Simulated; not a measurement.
This script for a polarisability from point charges of C₃H₅S, SMILES S[C]1CC1 with the program through its Python package holds a mistake.

`field.py`:
```python
'''Response of C3H5S to a pair of distant point charges.'''

import dft as az
from ase import Atoms
import numpy as np

BASIS_SET = 'def2-SVPD'
FUNCTIONAL = 'pbe'
DISPERSION = 'd4'


def main() -> None:
    atoms = Atoms(['S', 'C', 'C', 'C', 'H', 'H', 'H', 'H', 'H'], positions=[
        [1.819, -0.4225, -1.0333],
        [0.0088, -0.128, -1.0512],
        [-0.6767, -0.6377, 0.2092],
        [-0.4331, 0.8484, 0.0303],
        [2.0382, -0.2917, 0.3518],
        [-0.0317, -1.1199, 0.9737],
        [-1.7352, -0.9359, 0.0585],
        [-1.3488, 1.4213, -0.2254],
        [0.3594, 1.2661, 0.6864],
    ])
    geometry = az.Crystal.molecule_from_ase(atoms)

    calculation = (
        geometry.calculation()
        .basis(gaussian=BASIS_SET)
        .functional(FUNCTIONAL, dispersion=DISPERSION)
        .spin('collinear', total=1)
    )
    # charges +q and -q at -R and +R make a nearly even field 2 k q / R^2 at the centre
    centre = np.mean([site.position_ang for site in geometry.cartesian_sites], axis=0)
    field = 2 * 14.399645 * 2.0 / 25.0 ** 2


    def dipole(axis, sign):
        arm = 25.0 * np.eye(3)[axis]
        pair = [{'charge': sign * 2.0, 'position_ang': (centre - arm).tolist()}, {'charge': -sign * 2.0, 'position_ang': (centre + arm).tolist()}]
        deck = calculation.input().set(az.key.basis.gaussian.point_charges, pair)
        return np.array(az.Session.from_dict(deck).plan().execute().report['charge_distribution']['dipole_moment_e_ang'])


    print(f'field {field:.4f} V/A')
    alpha = np.array([(dipole(axis, 1) - dipole(axis, -1)) / (2 * field) * 14.399645 for axis in range(3)])
    print('polarisability tensor (A^3)')
    print(np.array2string(alpha, precision=3, suppress_small=True))
    print(f'mean {np.trace(alpha) / 3:.3f} A^3 = {np.trace(alpha) / 3 / 0.14818471:.2f} bohr^3')


if __name__ == '__main__':
    main()
```

`python field.py` gives:
```text
field 0.0922 V/A
Traceback (most recent call last):
  File "field.py", line 52, in <module>
    main()
    ~~~~^^
  File "field.py", line 45, in main
    alpha = np.array([(dipole(axis, 1) - dipole(axis, -1)) / (2 * field) * 14.399645 for axis in range(3)])
                       ~~~~~~^^^^^^^^^
  File "field.py", line 41, in dipole
    return np.array(az.Session.from_dict(deck).plan().execute().report['charge_distribution']['dipole_moment_e_ang'])
                    ~~~~~~~~~~~~~~~~~~~~~~~~~~~~~~~~~~~~~~~~~~~~~~~~~~^^^^^^^^^^^^^^^^^^^^^^^
KeyError: 'charge_distribution'
```

Why does it end like this?

The fault: the script reads a product that it never asked for. The correction:

```diff
--- before
+++ after
@@ -30,2 +30,3 @@
         .spin('collinear', total=1)
+        .forces()
     )
```

With that change:

```console
$ python field.py
field 0.0922 V/A
polarisability tensor (A^3)
[[10.144 -0.42  -0.846]
 [-0.424  8.144  0.117]
 [-0.832  0.115  7.896]]
mean 8.728 A^3 = 58.90 bohr^3
```

The geometry is a force-field or estimated start, not a minimum of this method, and the basis set is short of its limit. The field of two point charges is only nearly even. The species is open-shell (spin multiplicity 2). It ran for 54 s on 1 thread of Arm Neoverse V2, with other jobs on the host, peak memory 0.25 GiB.

(Lines on the test bed's own set-up are left out of the output.)
